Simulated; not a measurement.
Input for the program: R-wB97M-V/def2-TZVPPD on CH4O (SMILES CO). Files ending in .json are basis or fitting sets from the Basis Set Exchange.

Input:
```yaml
crystal:
  periodic: [false, false, false]
  atoms:
    - {symbol: C, position_ang: [-0.09390694, -0.33418614, 4.40866402]}
    - {symbol: O, position_ang: [-0.19421357, 0.71228865, 3.43694776]}
    - {symbol: H, position_ang: [0.26024944, 0.05404382, 5.36591597]}
    - {symbol: H, position_ang: [0.63465020, -1.04526383, 4.02527475]}
    - {symbol: H, position_ang: [-1.04934873, -0.84535936, 4.54839251]}
    - {symbol: H, position_ang: [-0.84373899, 1.36170602, 3.72500105]}
basis:
  gaussian:
    orbitals: def2-TZVPPD.json
hamiltonian:
  xc: {name: wB97M-V}
scf: {lower_state_search: off}
```

The log:

```
WARN dft: RAYON_NUM_THREADS=1 ignored (pool sized by the plan → 1); use --threads N
Functional definition: wB97M-V
these checks for a lower state are left out or cut short: stability, starts, cluster_reference, orbital_swaps, neighbouring_geometries, increment
integrals: 0.04 GiB planned
594 factors; their error is unknown
integrals: 0.08 GiB planned
203 factors; integrals over basis functions are off by at most 2.6e-5 eV
mean field: 0.57 GiB planned
mean field evaluation 1: about -3145.9467 eV, gradient 4.1e1 eV
mean field evaluation 2: about -3146.0787 eV, gradient 4.2e1 eV
mean field evaluation 4: about -3148.8953 eV, gradient 1.3e0 eV
mean field evaluation 8: about -3148.8896 eV, gradient 4.7e-1 eV
mean field evaluation 16: about -3148.8898 eV, gradient 7.7e-6 eV
mean field -3148.88979578 eV, -115.7195656008 hartree, gradient 7.7e-6 eV, S^2 0.000000; 0 other end points of the search recorded, 0 dependent functions left out
reference -3148.88984365 eV, -115.7195673598 hartree; 9, 9 occupied and 136, 136 virtual orbitals, 594 factors
Total energy: -3148.88984365 eV, -115.7195673598 hartree
Checks for a lower state left out: stability, starts, cluster_reference, orbital_swaps, neighbouring_geometries, increment
```

Self-consistency was reached.

Cost: very roughly 4 core-seconds.
